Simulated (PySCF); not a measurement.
**UPBE/def2-SVP run of CH (SMILES [CH])**

Aim: the energy change on altering one bond length of CH at UPBE/def2-SVP, from 2 runs. Input form: a Python script.

The calculation is run with PySCF 2.14.0.

12 further runs of the same task are left out: 2 that didn't finish, 10 set aside as unsound or not needed.

## (1) Starting point

The species is CH (2 atoms), meant as a doublet with charge 0. SMILES: `[CH]`. Geometry: relaxed at PBE0-D4/def2-TZVP.

Bond lengths: C1–H2 1.122 Å.

## (2) A single-point energy at UPBE/def2-SVP

File run.py:

```python
# CH
from pyscf import gto, dft

mol = gto.Mole()
mol.atom = '''
C      0.000000     0.000000    -0.007672
H      0.000000     0.000000     2.113470
'''
mol.spin = 1
mol.unit = 'bohr'
mol.max_memory = 1860
mol.basis = 'def2-svp'
mol.verbose = 3
mol.build()

calc0 = dft.UKS(mol, xc='pbe')
calc0.conv_tol = 1e-10
calc0.grids.level = 5
calc0.kernel()
if not calc0.converged:
    calc0 = calc0.newton().run(calc0.mo_coeff, calc0.mo_occ)

energy = calc0.e_tot
print('E = %.10f Eh' % energy)
```

Launch:

```bash
$ OMP_NUM_THREADS=1 python run.py
```

The program printed:

```text
converged SCF energy = -38.3829325024731  <S^2> = 0.75201438  2S+1 = 2.0020134
E = -38.3829325025 Eh
```

Wall time 1.3 s (1 thread of Arm Neoverse V2, shared host); peak memory 0.18 GiB.

## (3) The distorted shape

File job.py:

```python
from pyscf import gto, dft

mol = gto.M(
    atom='''
C      0.000000     0.000000    -2.553020
H      0.000000     0.000000     2.113470
''',
    charge=0,
    basis='def2-svp',
    verbose=4,
    spin=1,
    max_memory=1860,
    unit='bohr',
)

calc0 = dft.UKS(mol)
calc0.xc = 'pbe'
calc0.conv_tol = 1e-10
calc0.grids.level = 5
calc0.kernel()
if not calc0.converged:
    calc0 = calc0.newton().run(calc0.mo_coeff, calc0.mo_occ)

e_final = calc0.e_tot
print(f'total energy: {e_final:.8f} hartree')
```

Launch:

```bash
$ OMP_NUM_THREADS=1 python job.py
```

The program printed:

```text
PySCF version 2.14.0

[INPUT] num. atoms = 2
[INPUT] num. electrons = 7
[INPUT] charge = 0
[INPUT] spin (= nelec alpha-beta = 2S) = 1
[INPUT] symmetry False subgroup None
[INPUT] Mole.unit = bohr
[INPUT] Symbol           X                Y                Z      unit          X                Y                Z       unit  Magmom
[INPUT]  1 C      0.000000000000   0.000000000000  -1.351000003023 AA    0.000000000000   0.000000000000  -2.553020000000 Bohr   0.0
[INPUT]  2 H      0.000000000000   0.000000000000   1.118400159963 AA    0.000000000000   0.000000000000   2.113470000000 Bohr   0.0

nuclear repulsion = 1.28576296102638
number of shells = 9
number of NR pGTOs = 31
number of NR cGTOs = 19
basis = def2-svp
ecp = {}

[... 35 lines left out ...]
[... the frontier-level lines of each cycle are left out ...]
[... 3 lines left out ...]
[... 82 lines left out ...]
converged SCF energy = -38.2603475308714  <S^2> = 1.4642872  2S+1 = 2.6186158
total energy: -38.26034753 hartree
```

Run time: 2.1 s. Hardware: 1 thread of Arm Neoverse V2, shared host; peak memory 0.18 GiB.

## (4) What came out

Level: UPBE/def2-SVP.

| quantity | value |
| --- | --- |
| first shape: total energy | -38.38293 Eh |
| first shape: dipole moment | 1.49 D |
| first shape: HOMO energy (highest over α and β) | -5.72 eV |
| first shape: LUMO energy (lowest over α and β) | -5.17 eV |
| first shape: ⟨S²⟩ | 0.752 |
| distorted shape: total energy | -38.26035 Eh |
| distorted shape: dipole moment | 0.26 D |
| distorted shape: HOMO energy (highest over α and β) | -6.16 eV |
| distorted shape: LUMO energy (lowest over α and β) | -5.64 eV |
| distorted shape: ⟨S²⟩ | 1.464 |
| energy change with the C1–H2 bond stretched from 1.122 to 2.469 Å | 3.336 eV |

**Reading.** With the C1–H2 bond stretched from 1.122 to 2.469 Å the energy rises by 3.34 eV (322 kJ/mol). The first shape isn't relaxed at this level, so the change isn't measured from a minimum. ⟨S²⟩ (distorted shape) is 1.46 where a pure doublet has 0.75: the reference is spin-contaminated.
